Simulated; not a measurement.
The input, for the program:

```yaml
crystal:
  periodic: [false, false, false]
  atoms:
    - {symbol: B, position_ang: [0.050000, 0.000000, -0.455225]}
    - {symbol: N, position_ang: [0.000000, 0.000000, -0.505225]}
    - {symbol: Si, position_ang: [0.000000, 0.000000, -2.188225]}
    - {symbol: H, position_ang: [0.000000, 0.000000, 1.932475]}
basis:
  gaussian: {orbitals: cc-pVDZ}
total_charge: 1
magnetization: {spin_polarized: false}
correlation: {method: bccd, electrons: valence}
scf: {lower_state_search: off}
output: {forces: true}
```

```sh
$ dft run in.yaml --threads 1 --pin off --events-out ev --progress --plain --max-ram 2393MiB
```

Question: One thing in this input was set wrong on purpose, beside settings that are merely unusual. What is the gravest fault, and what does the program do?

Answer: Atoms on top of each other. How the run ends: converged.
```
these checks for a lower state are left out or cut short: starts, cluster_reference, orbital_swaps, neighbouring_geometries, increment
495 factors; integrals over basis functions are off by at most 1.1e-3 eV
mean field evaluation 1: about -5000.2128 eV, gradient 1.0e2 eV
mean field evaluation 2: about -5000.2694 eV, gradient 1.0e2 eV
mean field evaluation 4: about -5020.6925 eV, gradient 3.7e0 eV
mean field evaluation 8: about -5020.7999 eV, gradient 1.7e-1 eV
a density is far from that of the atoms, so the factors are made again for it
561 factors; integrals over basis functions are off by at most 2.0e-4 eV
mean field evaluation 16: about -5020.8020 eV, gradient 3.9e-1 eV
mean field evaluation 32: about -5020.8021 eV, gradient 4.0e-6 eV
mean field -5020.80205688 eV, -184.5110723685 hartree, gradient 1.3e-6 eV, S^2 0.000000; 1 other end points of the search recorded, 0 dependent functions left out; unrestricted orbitals would lower it
7 core orbitals not correlated: weight in the atoms' cores, before any rotation towards them, 0.728 or more for the frozen orbitals, at most 0.025 for the correlated occupied ones
reference -5020.80205688 eV, -184.5110723685 hartree; 6, 6 occupied and 38, 38 virtual orbitals, 561 factors
second order -3.65329007 eV of doubles, -0.00000000 eV of singles
cycle   1  -4.32162491 eV  change   -6.7e-1 eV  update   9.7e-2
cycle   2  -4.71476165 eV  change   -3.9e-1 eV  update   5.2e-2
cycle   3  -4.77861397 eV  change   -6.4e-2 eV  update   2.8e-2
cycle   4  -4.78964193 eV  change   -1.1e-2 eV  update   1.8e-2
...
cycle  22  -4.82719295 eV  change   -8.9e-8 eV  update   3.0e-6
cycle  23  -4.82719339 eV  change   -4.4e-7 eV  update   1.9e-6
cycle  24  -4.82719318 eV  change    2.1e-7 eV  update   1.3e-6
cycle  25  -4.82719295 eV  change    2.4e-7 eV  update   8.8e-7
cycle  26  -4.82719317 eV  change   -2.2e-7 eV  update   6.5e-7
cycle  27  -4.82719371 eV  change   -5.4e-7 eV  update   4.5e-7
cycle  28  -4.82719405 eV  change   -3.5e-7 eV  update   2.6e-7
cycle  29  -4.82719430 eV  change   -2.4e-7 eV  update   1.7e-7
cycle  30  -4.82719441 eV  change   -1.2e-7 eV  update   1.4e-7
cycle  31  -4.82719440 eV  change    1.5e-8 eV  update   1.1e-7
the calculation of the forces begins
Total energy: -5025.62925128 eV, -184.6884684906 hartree
Atom 0 at     0.050000     0.000000    -0.455225 Å, force 65293.937301    -0.000000 65237.382499 eV/Å
Atom 1 at     0.000000     0.000000    -0.505225 Å, force -65296.913895     0.000000 -65230.415706 eV/Å
Atom 2 at     0.000000     0.000000    -2.188225 Å, force     2.447105     0.000000    -1.677398 eV/Å
Atom 3 at     0.000000     0.000000     1.932475 Å, force     0.529490     0.000000    -5.289395 eV/Å
Dipole moment:    -0.096859    -0.000000    -0.516561 e Å
Checks for a lower state left out: starts, cluster_reference, orbital_swaps, neighbouring_geometries, increment
```

Run time: the BCCD/cc-pVDZ run behind this (4 atoms in its input) took 3.2 s (wall time) on one thread of Intel Xeon Platinum 8488C. The host was shared, so the time is rough. The program was a development build.
